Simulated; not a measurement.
## hcp Zr

Calculation: PBE (PAW).

Run with plane-wave cutoff 500 eV, 18×18×1 k mesh (along the axes of the cell as run), Fermi–Dirac smearing 0.1 eV, scalar-relativistic PAW data made under PBE.

Cell: relaxed at this level.

| Item | Value |
|---|---|
| surface energy of the (10-11) face | 1.58 J/m² |

The slab of 12 atoms is relaxed and unreconstructed.

Computed values are for the static lattice.

Cost on a shared machine: about 40 core-minutes (a rough figure).

The program is a first-principles code.
